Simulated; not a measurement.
Cubic perovskite KNbO3 (cubic high-temperature phase) was calculated with PBE (plane waves, PAW).

Numerical settings: plane-wave cutoff 520 eV, 8×8×8 k mesh, Fermi–Dirac smearing 0.01 eV, no spin polarisation, scalar-relativistic PAW data made under PBE.

Results at a series of volumes:

```
V (Å³/atom)  E − E_lowest (meV/atom)  P (GPa)
-----------  -----------------------  -------
12.272                         28.84    12.48
12.533                         12.33     7.86
12.795                          2.97     3.71
13.056                          0.00     0.00
13.317                          2.76    -3.33
13.578                         10.65    -6.30
13.839                         23.13    -8.97
```

Task: Estimate the bulk modulus and its pressure derivative from these points.

Result: V0 = 13.056 Å³/atom, B0 = 176 GPa, B′ = 4.5 (fit to the energies at full precision).

Note: the relaxation could not lower the start's symmetry, so the cell can be a saddle point above a distorted one.

The program is a first-principles code.
